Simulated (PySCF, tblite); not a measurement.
# C2H3N3: deprotonation

What do calculations give for the deprotonation of C2H3N3 (`c1cn[nH]n1`)?

Programs: tblite 0.8.0 and PySCF 2.14.0, with routines of our own; each step states its level. All values are computed. Atoms count from 0.

## (1) The starting structure

8 atoms, charge 0, multiplicity 1; geometry from: start built from the parent or by distance geometry.

## (2) Relaxing the molecule with GFN2-xTB

The job: settings as JSON, then the geometry in Å.

```
{"job": {"kind": "relax", "xc": "GFN2-xTB", "basis": "xTB"}, "charge": 0, "multiplicity": 1}
C     -0.788300    -0.582300     0.248700
C     -0.716500     0.729300    -0.219300
N      0.644800     0.950800    -0.368900
N      1.305500    -0.112200    -0.070000
N      0.460300    -1.075300     0.344800
H     -1.722700    -1.109000     0.491100
H     -1.524000     1.415100    -0.384800
H      2.359000    -0.197500    -0.090800
```

Started as:

```bash
$ OMP_NUM_THREADS=1 python redox_run.py task.json out
```

The driver reads the jobs from task.json and runs them one after another.

Standard output:

```text
step      E/eV     max force
  0    -395.20005    3.165
  1    -395.46433    1.785
  2    -395.58484    1.205
  3    -395.63799    0.516
  4    -395.64635    0.267
  5    -395.65012    0.245
  6    -395.65470    0.247
  7    -395.66103    0.228
  8    -395.66347    0.106
  9    -395.66394    0.037
 10    -395.66400    0.024
 11    -395.66402    0.014
 12    -395.66403    0.009
```

Step by step:

```tsv
step	energy from step 0 (eV)	largest force (eV/Å)
0	0.0000	3.1653
1	-0.2643	1.7846
2	-0.3848	1.2050
3	-0.4379	0.5164
4	-0.4463	0.2674
5	-0.4501	0.2451
6	-0.4547	0.2470
7	-0.4610	0.2285
8	-0.4634	0.1058
9	-0.4639	0.0371
10	-0.4640	0.0243
11	-0.4640	0.0136
12	-0.4640	0.0087
```

Close pairs (by a distance rule), those that changed most:

```tsv
bond	before (Å)	after (Å)	change (Å)
C1–N2	1.387	1.323	-0.065
N3–H7	1.057	1.009	-0.048
N3–N4	1.347	1.312	-0.035
C0–H5	1.100	1.069	-0.030
N2–N3	1.287	1.312	+0.025
C0–N4	1.346	1.322	-0.023
C0–C1	1.394	1.402	+0.007
C1–H6	1.072	1.069	-0.003
```

The final coordinates are the input of the step that follows.

## (3) Infrared spectrum with GFN2-xTB

The job: settings as JSON, then the geometry in Å.

```
{"job": {"kind": "ir", "xc": "GFN2-xTB", "basis": "xTB"}, "charge": 0, "multiplicity": 1}
C     -0.771491    -0.591638     0.250453
C     -0.668472     0.727633    -0.211250
N      0.613403     0.998824    -0.390955
N      1.229287    -0.108828    -0.050639
N      0.450210    -1.089746     0.339989
H     -1.636142    -1.166355     0.507046
H     -1.431913     1.450044    -0.408815
H      2.233232    -0.201109    -0.084959
```

Standard output:

```text
mode    cm-1     km/mol
  1     601.5     13.70
  2     647.8      0.00
  3     696.0     64.23
  4     837.2     12.40
  5     847.3      0.00
  6     925.3     29.65
  7     938.3     12.59
  8    1058.6      0.27
  9    1076.8     33.34
 10    1142.4     42.92
 11    1178.3     27.40
 12    1328.3      0.04
 13    1347.5     30.73
 14    1383.0      0.87
 15    1495.8     32.26
 16    3194.3      7.90
 17    3204.4     17.62
 18    3448.4     24.89
ZPE 151.634  H(298)-E 163.563  G(298)-E 84.686 kJ/mol  S 264.55 J/(mol K)
```

Which atoms move in the most intense modes:

```tsv
cm⁻¹	km/mol	atoms
696	64.2	H7 56 %, N2 16 %, N4 16 %
925	29.6	C0 29 %, C1 29 %, N4 15 %, N2 15 %
1077	33.3	H5 34 %, H6 33 %, H7 11 %
1142	42.9	N3 37 %, N2 24 %, N4 23 %
1178	27.4	H7 60 %
1348	30.7	N3 49 %, H7 16 %, N4 15 %, N2 15 %
1496	32.3	C0 26 %, C1 26 %, N4 20 %, N2 20 %
3448	24.9	H7 94 %
```

## (4) Relaxing the molecule at PBE0-D3(BJ)/ma-def2-SVP

The job, as its differences from that of step 3:

```diff
@@ -1,2 +1,2 @@
-{"job": {"kind": "ir", "xc": "GFN2-xTB", "basis": "xTB"}, "charge": 0, "multiplicity": 1}
+{"job": {"xc": "PBE0", "basis": "ma-def2-SVP", "d3": "d3bj", "grid": 1, "kind": "geom"}, "charge": 0, "multiplicity": 1}
 C     -0.771491    -0.591638     0.250453
```

Standard output:

```text
step   0  E = -241.79776131  max force = 0.014685
step   1  E = -241.79854807  max force = 0.005406
step   2  E = -241.79856975  max force = 0.000647
step   3  E = -241.79857016  max force = 0.000081
optimisation converged
```

Wall time 12 s (1 thread of Arm Neoverse V1, shared host).

The steps of the relaxation:

```tsv
step	energy from step 0 (eV)	largest force component (eV/Å)
0	0.0000	0.7551
1	-0.0214	0.2780
2	-0.0220	0.0333
3	-0.0220	0.0042
```

Distances of close pairs at the start and the end, largest changes first:

```tsv
bond	before (Å)	after (Å)	change (Å)
C0–H5	1.069	1.088	+0.018
C1–H6	1.069	1.088	+0.018
C0–N4	1.322	1.329	+0.007
C1–N2	1.323	1.329	+0.007
C0–C1	1.402	1.407	+0.005
N3–H7	1.009	1.013	+0.005
N3–N4	1.312	1.312	+0.000
N2–N3	1.312	1.312	+0.000
```

The end geometry stands in the next job.

```tsv
at the end point	value
point group (found at 0.08 Å tolerance)	C2v
rotational constants (GHz, main isotopes)	10.344, 9.939, 5.069
dipole moment (D)	0.13
```

## (5) Harmonic vibrations (C2H3N3): PBE0-D3(BJ)/ma-def2-SVP

The job: settings as JSON, then the geometry in Å.

```
{"job": {"xc": "PBE0", "basis": "ma-def2-SVP", "d3": "d3bj", "grid": 2, "kind": "hessian"}, "charge": 0, "multiplicity": 1}
C     -0.768463    -0.593494     0.256198
C     -0.665829     0.733050    -0.200855
N      0.620528     1.005798    -0.394459
N      1.223293    -0.112015    -0.063857
N      0.457336    -1.101510     0.331462
H     -1.642534    -1.182511     0.524123
H     -1.436829     1.475707    -0.392410
H      2.231312    -0.206177    -0.110450
```

Standard output:

```text
coarse grid: 7224 points
cycle   1  E = -241.7392181655  dE =  1.019e+00  |g| = 3.862e-01  |ddm| = 4.007e+00
cycle   2  E = -241.6917992388  dE =  4.742e-02  |g| = 6.219e-01  |ddm| = 1.151e+00
cycle   3  E = -241.7738351436  dE = -8.204e-02  |g| = 6.103e-02  |ddm| = 6.191e-01
cycle   4  E = -241.7742895741  dE = -4.544e-04  |g| = 4.349e-02  |ddm| = 1.707e-01
cycle   5  E = -241.7747173011  dE = -4.277e-04  |g| = 6.823e-03  |ddm| = 5.717e-02
cycle   6  E = -241.7747264347  dE = -9.134e-06  |g| = 1.415e-03  |ddm| = 8.314e-03
final grid: 71512 points
cycle   7  E = -241.7985840175  dE = -1.505e-05  |g| = 4.285e-03  |ddm| = 3.472e-02
cycle   8  E = -241.7985800380  dE =  3.979e-06  |g| = 6.029e-03  |ddm| = 1.303e-02
cycle   9  E = -241.7985883832  dE = -8.345e-06  |g| = 1.142e-03  |ddm| = 7.585e-03
cycle  10  E = -241.7985887175  dE = -3.343e-07  |g| = 1.759e-04  |ddm| = 1.747e-03
cycle  11  E = -241.7985887234  dE = -5.852e-09  |g| = 5.848e-05  |ddm| = 2.736e-04
cycle  12  E = -241.7985887239  dE = -5.876e-10  |g| = 2.746e-05  |ddm| = 8.493e-05
cycle  13  E = -241.7985887241  dE = -1.415e-10  |g| = 8.464e-06  |ddm| = 4.312e-05
cycle  14  E = -241.7985887241  dE = -1.546e-11  |g| = 1.371e-06  |ddm| = 1.062e-05
converged SCF energy = -241.7985887241

mode    cm-1
  1     649.0
  2     684.3
  3     741.6
  4     845.8
  5     894.1
  6     973.0
  7    1001.4
  8    1091.9
  9    1160.2
 10    1241.6
 11    1309.5
 12    1349.9
 13    1457.6
 14    1473.3
 15    1575.1
 16    3286.6
 17    3301.4
 18    3687.5
ZPE 159.844  H(298)-E 171.452  G(298)-E 92.981 kJ/mol  S 263.19 J/(mol K)
```

Run time: 3.5 min. Hardware: 1 thread of Arm Neoverse V1, shared host; peak memory 1.5 GiB.

Zero-point energy 159.84 kJ/mol (xTB gave 151.63).

## (6) Single point (C2H3N3): wB97X-D3(BJ)/ma-def2-TZVP

Geometry: PBE0-D3(BJ)/ma-def2-SVP.

The job, as its differences from that of step 5:

```diff
@@ -1,2 +1,2 @@
-{"job": {"xc": "PBE0", "basis": "ma-def2-SVP", "d3": "d3bj", "grid": 2, "kind": "hessian"}, "charge": 0, "multiplicity": 1}
+{"job": {"kind": "sp", "xc": "wB97X", "basis": "ma-def2-TZVP", "d3": "d3bj", "grid": 2}, "charge": 0, "multiplicity": 1}
 C     -0.768463    -0.593494     0.256198
```

Standard output:

```text
coarse grid: 7224 points
cycle   1  E = -242.3761241990  dE =  1.232e+00  |g| = 4.476e-01  |ddm| = 2.385e+00
cycle   2  E = -242.3861206814  dE = -9.996e-03  |g| = 4.600e-01  |ddm| = 6.078e-01
cycle   3  E = -242.4224987928  dE = -3.638e-02  |g| = 4.815e-02  |ddm| = 2.261e-01
cycle   4  E = -242.4230406734  dE = -5.419e-04  |g| = 2.118e-02  |ddm| = 9.291e-02
cycle   5  E = -242.4231512681  dE = -1.106e-04  |g| = 9.353e-03  |ddm| = 3.382e-02
cycle   6  E = -242.4231763976  dE = -2.513e-05  |g| = 2.105e-03  |ddm| = 1.558e-02
cycle   7  E = -242.4231789949  dE = -2.597e-06  |g| = 1.003e-03  |ddm| = 5.258e-03
final grid: 71512 points
cycle   8  E = -242.4065154263  dE = -3.207e-05  |g| = 1.786e-03  |ddm| = 4.223e-02
cycle   9  E = -242.4065161831  dE = -7.568e-07  |g| = 1.091e-03  |ddm| = 4.094e-03
cycle  10  E = -242.4065164023  dE = -2.192e-07  |g| = 4.279e-04  |ddm| = 8.881e-04
cycle  11  E = -242.4065164620  dE = -5.966e-08  |g| = 1.846e-04  |ddm| = 4.970e-04
cycle  12  E = -242.4065164727  dE = -1.072e-08  |g| = 4.790e-05  |ddm| = 1.759e-04
cycle  13  E = -242.4065164751  dE = -2.409e-09  |g| = 1.847e-05  |ddm| = 1.244e-04
converged SCF energy = -242.4065164751
```

Run time: 8.3 s. Hardware: 1 thread of Arm Neoverse V1, shared host; peak memory 0.62 GiB.

## (7) Optimising the geometry with GFN2-xTB

This step treats C2H2N3−, `c1c[n-]nn1`.

The job: settings as JSON, then the geometry in Å.

```
{"job": {"kind": "relax", "xc": "GFN2-xTB", "basis": "xTB"}, "charge": -1, "multiplicity": 1}
C     -0.752200    -0.599600     0.250900
C     -0.676600     0.741700    -0.223900
N      0.638000     0.998200    -0.391300
N      1.220800    -0.097400    -0.084500
N      0.454100    -1.105400     0.342800
H     -1.653500    -1.184200     0.515300
H     -1.436400     1.481500    -0.403400
```

Standard output:

```text
step      E/eV     max force
  0    -387.05553    3.895
  1    -387.26269    0.974
  2    -387.28245    0.231
  3    -387.28391    0.094
  4    -387.28445    0.080
  5    -387.28501    0.059
  6    -387.28524    0.057
  7    -387.28561    0.067
  8    -387.28581    0.044
  9    -387.28586    0.012
 10    -387.28587    0.006
```

Step by step:

```tsv
step	energy from step 0 (eV)	largest force (eV/Å)
0	0.0000	3.8952
1	-0.2072	0.9737
2	-0.2269	0.2311
3	-0.2284	0.0943
4	-0.2289	0.0800
5	-0.2295	0.0593
6	-0.2297	0.0569
7	-0.2301	0.0673
8	-0.2303	0.0443
9	-0.2303	0.0121
10	-0.2303	0.0062
```

Close pairs (by a distance rule), those that changed most:

```tsv
bond	before (Å)	after (Å)	change (Å)
N2–N3	1.278	1.320	+0.041
C0–C1	1.425	1.386	-0.039
C0–N4	1.311	1.342	+0.031
C0–H5	1.106	1.082	-0.024
N3–N4	1.337	1.320	-0.017
C1–N2	1.350	1.342	-0.007
C1–H6	1.076	1.082	+0.007
```

The next job starts from the end point, and lists it.

## (8) Infrared spectrum with GFN2-xTB

The job: settings as JSON, then the geometry in Å.

```
{"job": {"kind": "ir", "xc": "GFN2-xTB", "basis": "xTB"}, "charge": -1, "multiplicity": 1}
C     -0.783280    -0.579838     0.245818
C     -0.680471     0.725824    -0.207222
N      0.623950     0.981654    -0.394281
N      1.280303    -0.116459    -0.069817
N      0.461915    -1.075505     0.320339
H     -1.656723    -1.161461     0.510567
H     -1.451525     1.460619    -0.399357
```

Standard output:

```text
mode    cm-1     km/mol
  1     632.2      0.00
  2     707.1      1.64
  3     782.2      0.00
  4     801.2      1.07
  5     944.0      1.35
  6     944.3     11.83
  7    1070.9     14.01
  8    1085.6      0.99
  9    1178.9     42.70
 10    1219.1     59.37
 11    1278.1      0.70
 12    1407.0     72.13
 13    1417.7     13.64
 14    2995.2    219.87
 15    3024.5    277.76
ZPE 116.563  H(298)-E 128.108  G(298)-E 49.911 kJ/mol  S 262.28 J/(mol K)
```

Which atoms move in the most intense modes:

```tsv
cm⁻¹	km/mol	atoms
944	11.8	C1 37 %, C0 25 %, N2 22 %
1071	14.0	H6 35 %, H5 34 %, N3 14 %
1179	42.7	N3 44 %, N2 23 %, N4 23 %
1219	59.4	N3 53 %, N4 22 %, N2 22 %
1407	72.1	C0 28 %, C1 27 %, N4 16 %, N2 16 %
1418	13.6	C0 39 %, C1 39 %
2995	219.9	H6 47 %, H5 46 %
3024	277.8	H5 47 %, H6 45 %
```

## (9) Optimising the geometry at PBE0-D3(BJ)/ma-def2-SVP

This step treats C2H2N3−, `c1c[n-]nn1`.

The job, as its differences from that of step 8:

```diff
@@ -1,2 +1,2 @@
-{"job": {"kind": "ir", "xc": "GFN2-xTB", "basis": "xTB"}, "charge": -1, "multiplicity": 1}
+{"job": {"xc": "PBE0", "basis": "ma-def2-SVP", "d3": "d3bj", "grid": 1, "kind": "geom"}, "charge": -1, "multiplicity": 1}
 C     -0.783280    -0.579838     0.245818
```

Standard output:

```text
step   0  E = -241.23046288  max force = 0.011708
step   1  E = -241.23082266  max force = 0.001332
step   2  E = -241.23082602  max force = 0.000136
optimisation converged
```

Wall time 7.3 s (1 thread of Arm Neoverse V1, shared host).

Step by step:

```tsv
step	energy from step 0 (eV)	largest force component (eV/Å)
0	0.0000	0.6020
1	-0.0098	0.0685
2	-0.0099	0.0070
```

Distances of close pairs at the start and the end, largest changes first:

```tsv
bond	before (Å)	after (Å)	change (Å)
C0–H5	1.082	1.092	+0.009
C1–H6	1.082	1.092	+0.009
C0–C1	1.386	1.393	+0.007
N3–N4	1.320	1.326	+0.006
N2–N3	1.320	1.326	+0.006
C1–N2	1.342	1.348	+0.006
C0–N4	1.342	1.348	+0.006
```

The end geometry stands in the next job.

```tsv
at the end point	value
point group (found at 0.08 Å tolerance)	C2v
rotational constants (GHz, main isotopes)	10.590, 10.279, 5.216
```

## (10) Harmonic vibrations (C2H2N3−, c1c[n-]nn1): PBE0-D3(BJ)/ma-def2-SVP

The job: settings as JSON, then the geometry in Å.

```
{"job": {"xc": "PBE0", "basis": "ma-def2-SVP", "d3": "d3bj", "grid": 2, "kind": "hessian"}, "charge": -1, "multiplicity": 1}
C     -0.786900    -0.583153     0.247832
C     -0.684555     0.731633    -0.199933
N      0.624897     0.983487    -0.397786
N      1.288906    -0.121331    -0.087074
N      0.463952    -1.082215     0.305425
H     -1.660128    -1.177844     0.522384
H     -1.452842     1.484616    -0.385069
```

Standard output:

```text
coarse grid: 6600 points
cycle   1  E = -241.1675347829  dE =  7.773e-01  |g| = 3.268e-01  |ddm| = 3.486e+00
cycle   2  E = -241.1737879005  dE = -6.253e-03  |g| = 3.453e-01  |ddm| = 1.747e+00
cycle   3  E = -241.2043210450  dE = -3.053e-02  |g| = 8.105e-02  |ddm| = 9.276e-01
cycle   4  E = -241.2054417387  dE = -1.121e-03  |g| = 3.252e-02  |ddm| = 1.173e-01
cycle   5  E = -241.2056792495  dE = -2.375e-04  |g| = 6.813e-03  |ddm| = 5.109e-02
cycle   6  E = -241.2056861318  dE = -6.882e-06  |g| = 4.612e-03  |ddm| = 2.424e-02
cycle   7  E = -241.2056908827  dE = -4.751e-06  |g| = 2.258e-04  |ddm| = 6.663e-03
final grid: 66136 points
cycle   8  E = -241.2308253393  dE = -1.187e-05  |g| = 4.972e-03  |ddm| = 3.937e-02
cycle   9  E = -241.2308215709  dE =  3.768e-06  |g| = 6.392e-03  |ddm| = 2.689e-02
cycle  10  E = -241.2308318526  dE = -1.028e-05  |g| = 1.253e-03  |ddm| = 1.421e-02
cycle  11  E = -241.2308322426  dE = -3.900e-07  |g| = 1.936e-04  |ddm| = 1.838e-03
cycle  12  E = -241.2308322493  dE = -6.748e-09  |g| = 9.056e-05  |ddm| = 4.294e-04
cycle  13  E = -241.2308322510  dE = -1.633e-09  |g| = 1.576e-05  |ddm| = 1.163e-04
cycle  14  E = -241.2308322510  dE = -4.962e-11  |g| = 5.788e-06  |ddm| = 3.952e-05
converged SCF energy = -241.2308322510

mode    cm-1
  1     674.7
  2     753.7
  3     765.3
  4     791.6
  5     970.7
  6     972.4
  7    1100.3
  8    1107.7
  9    1213.7
 10    1223.4
 11    1283.4
 12    1445.4
 13    1483.0
 14    3216.1
 15    3239.7
ZPE 121.069  H(298)-E 132.486  G(298)-E 54.426 kJ/mol  S 261.81 J/(mol K)
```

Run time: 3.2 min. Hardware: 1 thread of Arm Neoverse V1, shared host; peak memory 1.4 GiB.

Zero-point energy 121.07 kJ/mol (xTB gave 116.56).

## (11) Single point (C₂H₂N₃−, c1c[n-]nn1): wB97X-D3(BJ)/ma-def2-TZVP

Geometry: PBE0-D3(BJ)/ma-def2-SVP.

The job, as its differences from that of step 10:

```diff
@@ -1,2 +1,2 @@
-{"job": {"xc": "PBE0", "basis": "ma-def2-SVP", "d3": "d3bj", "grid": 2, "kind": "hessian"}, "charge": -1, "multiplicity": 1}
+{"job": {"kind": "sp", "xc": "wB97X", "basis": "ma-def2-TZVP", "d3": "d3bj", "grid": 2}, "charge": -1, "multiplicity": 1}
 C     -0.786900    -0.583153     0.247832
```

Standard output:

```text
coarse grid: 6600 points
cycle   1  E = -241.8079314219  dE =  9.192e-01  |g| = 3.667e-01  |ddm| = 2.403e+00
cycle   2  E = -241.8381447089  dE = -3.021e-02  |g| = 2.741e-01  |ddm| = 1.015e+00
cycle   3  E = -241.8527217908  dE = -1.458e-02  |g| = 7.265e-02  |ddm| = 3.254e-01
cycle   4  E = -241.8539391793  dE = -1.217e-03  |g| = 2.205e-02  |ddm| = 1.146e-01
cycle   5  E = -241.8540630748  dE = -1.239e-04  |g| = 1.084e-02  |ddm| = 6.037e-02
cycle   6  E = -241.8540915886  dE = -2.851e-05  |g| = 3.135e-03  |ddm| = 2.619e-02
cycle   7  E = -241.8540945189  dE = -2.930e-06  |g| = 9.742e-04  |ddm| = 1.297e-02
final grid: 66136 points
cycle   8  E = -241.8384239434  dE = -2.937e-05  |g| = 2.050e-03  |ddm| = 4.692e-02
cycle   9  E = -241.8384247051  dE = -7.616e-07  |g| = 1.210e-03  |ddm| = 5.503e-03
cycle  10  E = -241.8384250159  dE = -3.108e-07  |g| = 2.872e-04  |ddm| = 1.284e-03
cycle  11  E = -241.8384250345  dE = -1.863e-08  |g| = 1.737e-04  |ddm| = 7.448e-04
cycle  12  E = -241.8384250412  dE = -6.674e-09  |g| = 2.993e-05  |ddm| = 2.076e-04
converged SCF energy = -241.8384250412
```

It took 7.6 s on 1 thread of Arm Neoverse V1, shared host; peak memory 0.61 GiB.

## (12) Single point (C2H3N3): wB97X-D3(BJ)/ma-def2-TZVP in toluene

Geometry: PBE0-D3(BJ)/ma-def2-SVP.

The job: settings as JSON, then the geometry in Å.

```
{"job": {"kind": "sp", "xc": "wB97X", "basis": "ma-def2-TZVP", "d3": "d3bj", "grid": 2, "solvent": "toluene"}, "charge": 0, "multiplicity": 1}
C     -0.768463    -0.593494     0.256198
C     -0.665829     0.733050    -0.200855
N      0.620528     1.005798    -0.394459
N      1.223293    -0.112015    -0.063857
N      0.457336    -1.101510     0.331462
H     -1.642534    -1.182511     0.524123
H     -1.436829     1.475707    -0.392410
H      2.231312    -0.206177    -0.110450
```

Standard output:

```text
final grid: 71512 points
cycle   1  E = -242.4119735897  dE = -2.564e-04  |g| = 9.729e-03  |ddm| = 1.047e-01
cycle   2  E = -242.4119922626  dE = -1.867e-05  |g| = 8.521e-03  |ddm| = 2.355e-02
cycle   3  E = -242.4120058398  dE = -1.358e-05  |g| = 1.437e-03  |ddm| = 7.149e-03
cycle   4  E = -242.4120069400  dE = -1.100e-06  |g| = 6.233e-04  |ddm| = 5.336e-03
cycle   5  E = -242.4120070908  dE = -1.508e-07  |g| = 1.941e-04  |ddm| = 1.274e-03
cycle   6  E = -242.4120071068  dE = -1.598e-08  |g| = 8.943e-05  |ddm| = 2.977e-04
cycle   7  E = -242.4120071107  dE = -3.977e-09  |g| = 3.392e-05  |ddm| = 1.452e-04
converged SCF energy = -242.4120071107
```

Run time: 8.2 s. Hardware: 1 thread of Arm Neoverse V1, shared host; peak memory 0.66 GiB.

## (13) Single point (C₂H₂N₃−, c1c[n-]nn1): wB97X-D3(BJ)/ma-def2-TZVP in toluene

Geometry: PBE0-D3(BJ)/ma-def2-SVP.

The job: settings as JSON, then the geometry in Å.

```
{"job": {"kind": "sp", "xc": "wB97X", "basis": "ma-def2-TZVP", "d3": "d3bj", "grid": 2, "solvent": "toluene"}, "charge": -1, "multiplicity": 1}
C     -0.786900    -0.583153     0.247832
C     -0.684555     0.731633    -0.199933
N      0.624897     0.983487    -0.397786
N      1.288906    -0.121331    -0.087074
N      0.463952    -1.082215     0.305425
H     -1.660128    -1.177844     0.522384
H     -1.452842     1.484616    -0.385069
```

Standard output:

```text
final grid: 66136 points
cycle   1  E = -241.8962554000  dE = -8.448e-04  |g| = 2.795e-02  |ddm| = 2.218e-01
cycle   2  E = -241.8962712920  dE = -1.589e-05  |g| = 3.005e-02  |ddm| = 6.736e-02
cycle   3  E = -241.8964665169  dE = -1.952e-04  |g| = 2.934e-03  |ddm| = 2.335e-02
cycle   4  E = -241.8964698603  dE = -3.343e-06  |g| = 1.798e-03  |ddm| = 1.319e-02
cycle   5  E = -241.8964708132  dE = -9.529e-07  |g| = 4.291e-04  |ddm| = 7.058e-03
cycle   6  E = -241.8964708739  dE = -6.069e-08  |g| = 1.435e-04  |ddm| = 1.531e-03
cycle   7  E = -241.8964708836  dE = -9.688e-09  |g| = 3.143e-05  |ddm| = 5.357e-04
converged SCF energy = -241.8964708836
```

It took 7.8 s on 1 thread of Arm Neoverse V1, shared host; peak memory 0.64 GiB.

## (14) Single point (C2H3N3): wB97X-D3(BJ)/ma-def2-TZVP in acetone

Geometry: PBE0-D3(BJ)/ma-def2-SVP.

The job: settings as JSON, then the geometry in Å.

```
{"job": {"kind": "sp", "xc": "wB97X", "basis": "ma-def2-TZVP", "d3": "d3bj", "grid": 2, "solvent": "acetone"}, "charge": 0, "multiplicity": 1}
C     -0.768463    -0.593494     0.256198
C     -0.665829     0.733050    -0.200855
N      0.620528     1.005798    -0.394459
N      1.223293    -0.112015    -0.063857
N      0.457336    -1.101510     0.331462
H     -1.642534    -1.182511     0.524123
H     -1.436829     1.475707    -0.392410
H      2.231312    -0.206177    -0.110450
```

Standard output:

```text
final grid: 71512 points
cycle   1  E = -242.4173580398  dE = -9.679e-04  |g| = 1.862e-02  |ddm| = 1.993e-01
cycle   2  E = -242.4174436441  dE = -8.560e-05  |g| = 1.562e-02  |ddm| = 5.189e-02
cycle   3  E = -242.4174906154  dE = -4.697e-05  |g| = 3.199e-03  |ddm| = 1.515e-02
cycle   4  E = -242.4174964041  dE = -5.789e-06  |g| = 1.263e-03  |ddm| = 1.392e-02
cycle   5  E = -242.4174970030  dE = -5.989e-07  |g| = 3.775e-04  |ddm| = 2.695e-03
cycle   6  E = -242.4174970658  dE = -6.280e-08  |g| = 1.710e-04  |ddm| = 6.194e-04
cycle   7  E = -242.4174970808  dE = -1.501e-08  |g| = 6.098e-05  |ddm| = 2.667e-04
cycle   8  E = -242.4174970834  dE = -2.610e-09  |g| = 1.298e-05  |ddm| = 1.460e-04
converged SCF energy = -242.4174970834
```

Wall time 11 s (1 thread of Arm Neoverse V1, shared host); peak memory 0.66 GiB.

## (15) Single point (C2H2N3−, c1c[n-]nn1): wB97X-D3(BJ)/ma-def2-TZVP in acetone

Geometry: PBE0-D3(BJ)/ma-def2-SVP.

The job: settings as JSON, then the geometry in Å.

```
{"job": {"kind": "sp", "xc": "wB97X", "basis": "ma-def2-TZVP", "d3": "d3bj", "grid": 2, "solvent": "acetone"}, "charge": -1, "multiplicity": 1}
C     -0.786900    -0.583153     0.247832
C     -0.684555     0.731633    -0.199933
N      0.624897     0.983487    -0.397786
N      1.288906    -0.121331    -0.087074
N      0.463952    -1.082215     0.305425
H     -1.660128    -1.177844     0.522384
H     -1.452842     1.484616    -0.385069
```

Standard output:

```text
final grid: 66136 points
cycle   1  E = -241.9363721269  dE = -3.101e-03  |g| = 4.766e-02  |ddm| = 3.850e-01
cycle   2  E = -241.9366176641  dE = -2.455e-04  |g| = 4.620e-02  |ddm| = 1.267e-01
cycle   3  E = -241.9370878239  dE = -4.702e-04  |g| = 6.743e-03  |ddm| = 3.733e-02
cycle   4  E = -241.9371126020  dE = -2.478e-05  |g| = 3.860e-03  |ddm| = 3.256e-02
cycle   5  E = -241.9371174172  dE = -4.815e-06  |g| = 8.910e-04  |ddm| = 1.294e-02
cycle   6  E = -241.9371177430  dE = -3.258e-07  |g| = 3.316e-04  |ddm| = 3.045e-03
cycle   7  E = -241.9371178060  dE = -6.305e-08  |g| = 7.971e-05  |ddm| = 1.400e-03
cycle   8  E = -241.9371178130  dE = -6.980e-09  |g| = 1.912e-05  |ddm| = 6.761e-04
converged SCF energy = -241.9371178130
```

It took 9.7 s on 1 thread of Arm Neoverse V1, shared host; peak memory 0.64 GiB.

[end of part 1 of 2]
